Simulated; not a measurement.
The input, for the program:

```yaml
crystal:
  periodic: [false, false, false]
  atoms:
    - {symbol: Al, position_ang: [0.000000, 0.000000, 0.653528]}
    - {symbol: O, position_ang: [0.000000, 0.000000, -1.093006]}
    - {symbol: H, position_ang: [0.000000, -1.622098, -0.072304]}
    - {symbol: H, position_ang: [0.000000, 1.622098, -0.072304]}
basis:
  gaussian: {orbitals: cc-pVDZ}
total_charge: 1
magnetization: {spin_polarized: false, initial_magnetization: 2}
correlation: {method: mp2, electrons: valence}
output: {forces: true}
```

```sh
$ dft run in.yaml --threads 1 --pin off --events-out ev --progress --plain --max-ram 2393MiB
```

Roughly how long does this take on 1 thread of Arm Neoverse V2, shared host, and how much host memory?

2.2 s wall and 0.21 GiB.

```
393 factors; integrals over basis functions are off by at most 1.1e-3 eV
mean field evaluation 1: about -8620.5682 eV, gradient 7.6e1 eV
mean field evaluation 2: about -8620.6297 eV, gradient 7.6e1 eV
mean field evaluation 4: about -8631.7834 eV, gradient 3.7e1 eV
mean field evaluation 8: about -8638.3011 eV, gradient 4.0e0 eV
mean field evaluation 16: about -8638.3674 eV, gradient 3.7e-3 eV
mean field evaluation 32: about -8638.4498 eV, gradient 2.0e-2 eV
mean field evaluation 64: about -8636.5591 eV, gradient 2.8e-3 eV
mean field evaluation 96: about -8636.7197 eV, gradient 1.1e0 eV
mean field evaluation 128: about -8638.4303 eV, gradient 1.6e-1 eV
mean field evaluation 160: about -8635.5096 eV, gradient 4.9e0 eV
mean field evaluation 192: about -8627.6579 eV, gradient 4.9e1 eV
mean field evaluation 224: about -8629.1563 eV, gradient 1.1e1 eV
mean field evaluation 256: about -8638.3663 eV, gradient 4.1e-1 eV
mean field -8638.45016449 eV, -317.4571881932 hartree, gradient 1.7e-6 eV, S^2 2.000000; 13 other end points of the search recorded, 0 dependent functions left out
mean field evaluation 288: about -8638.7130 eV, gradient 5.2e-2 eV
mean field evaluation 320: about -8638.8046 eV, gradient 2.1e0 eV
mean field evaluation 352: about -8638.7130 eV, gradient 6.6e-4 eV
mean field evaluation 384: about -8629.3227 eV, gradient 1.6e1 eV
mean field evaluation 416: about -8638.6141 eV, gradient 2.4e0 eV
6 core orbitals not correlated: weight in the atoms' cores, before any rotation towards them, 1.000 or more for the frozen orbitals, at most 0.000 for the correlated occupied ones
reference -8638.45016449 eV, -317.4571881932 hartree; 6, 4 occupied and 30, 32 virtual orbitals, 393 factors
second order -5.03268272 eV of doubles, -0.16815498 eV of singles
the calculation of the forces begins
Total energy: -8643.65100218 eV, -317.6483154532 hartree
Atom 0 at     0.000000     0.000000     0.653528 Å, force     0.000000    -0.000000     1.459521 eV/Å
Atom 1 at     0.000000     0.000000    -1.093006 Å, force    -0.000000     0.000000    -4.473733 eV/Å
Atom 2 at     0.000000    -1.622098    -0.072304 Å, force    -0.000000     0.622268     1.507106 eV/Å
Atom 3 at     0.000000     1.622098    -0.072304 Å, force    -0.000000    -0.622268     1.507106 eV/Å
Dipole moment:     0.000000     0.000000     0.761216 e Å
```

Forces (eV/Å):
```
Al   0.000  0.000  1.460
O    0.000  0.000 -4.474
H    0.000  0.622  1.507
H    0.000 -0.622  1.507
```
